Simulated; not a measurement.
Chalcopyrite AgGaSe2 was calculated with PBEsol (PAW).

Run with plane-wave cutoff 520 eV, 8×8×8 k mesh, Fermi–Dirac smearing 0.01 eV, no spin polarisation, scalar-relativistic PAW data made under PBE.

Shape and atoms are relaxed at each volume.

Pressure at four volumes; x = ln(V/24.291 Å³). One pressure is withheld.

```
V (Å³/atom)        x  P (GPa)
-----------  -------  -------
23.319       -0.0408        ?
23.805       -0.0202     1.28
24.291        0.0000     0.00
25.263        0.0392    -2.15
```

Q: Pass a parabola P(x) through the three rows shown, estimate the bulk modulus and its pressure derivative near zero pressure, and predict the withheld pressure.

A: Slopes between the rows: (0.00 − (1.28))/(0.0000 − (-0.0202)) = -63.37 and (-2.15 − (0.00))/(0.0392 − (0.0000)) = -54.85 GPa. Their difference over the span 0.0594 is c = 8.52/0.0594 = 143.4 GPa, so P(x) = 1.28 + (-63.37)(x − (-0.0202)) + 143.4 (x − (-0.0202))(x − (0.0000)). At the middle row B = −dP/dx = −[-63.37 + 143.4 × 0.0202] = 60.5 GPa, and B′ = dB/dP = 2c/B = 4.7. At x = -0.0408 the parabola gives 2.71 GPa; the run gives 2.71 GPa. The Birch–Murnaghan fit to the energies at all volumes has B0 = 60.3 GPa and B′ = 4.8.
